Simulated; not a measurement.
One elementary step

Start structure (Si2H6S, singlet), relaxed at PBE0-D4/def2-TZVP:

```
9
angstrom
Si -0.4003 -0.7168 0.2356
S 1.5232 -1.6476 0.3988
H -1.2493 -1.4261 -0.7600
H -1.1135 -0.7435 1.5416
Si -0.0113 1.4872 -0.4408
H 1.0510 -2.8451 0.7857
H 0.8223 2.1923 0.5679
H -1.3122 2.1960 -0.5774
H 0.6902 1.5035 -1.7514
```

The step: Si₂H₆S ([SiH3][SiH2][SH]) → Si₂H₄ ([SiH][SiH3]) + H₂S (still joined by a long Si–S bond); bonds formed: S2–H3; bonds broken: Si1–H3; bonds weakened to dative contacts: Si1–S2. Program: an electronic-structure code. Basis: def2-TZVPP and def2-QZVPP. Cores are frozen in the correlated methods. Extrapolation: Hartree–Fock as exp(−7.88 √X), correlation as X^−2.97. Energies below are by CCSD(T) at an estimated basis limit (MP2 extrapolated from triple and quadruple zeta, plus CCSD(T) − MP2 in triple zeta).

Question: What are the electronic barrier and the energy of the step, from the start structure to the end structure? (To be estimated.)

Answer: By the calculation: Barrier 2.718 eV; step energy 2.161 eV (uphill); reverse barrier, their difference, 0.556 eV. Barrier and step energy count from the start structure, the reverse barrier from the end structure.

The saddle point: One imaginary mode of 619i cm⁻¹.
| pair | start (Å) | saddle (Å) | end (Å) |
| --- | --- | --- | --- |
| S2–H3 | 3.01 | 1.54 | 1.35 |
| Si1–S2 | 2.14 | 2.52 | 2.38 |
| Si1–H3 | 1.49 | 1.73 | 2.97 |

Zero-point energy (harmonic, PBE0-D4): ZPE is 1.389 eV at the start and 1.288 eV at the saddle, so the barrier goes from 2.718 to 2.618 eV.

The T1 diagnostic stays at or below 0.017. The restricted Hartree–Fock reference is unstable towards an unrestricted one at one or more of these structures.

Losses and insertions of silylenes and their heavier kin drive the gas-phase chemistry of silicon and germanium vapour deposition.

Labels in which every atom is bracketed show which atoms are joined, not bond orders.

For scale, one of the runs: CCSD(T)/def2-TZVPP, 210 basis functions, launched by `dft run in.yaml --threads 2 --pin off --events-out ev --progress --plain --max-ram 4352MiB`. Time: 43 s of wall clock on 2 CPU threads of an Arm Neoverse V2; the host was shared. Peak host memory: 2.5 GiB.
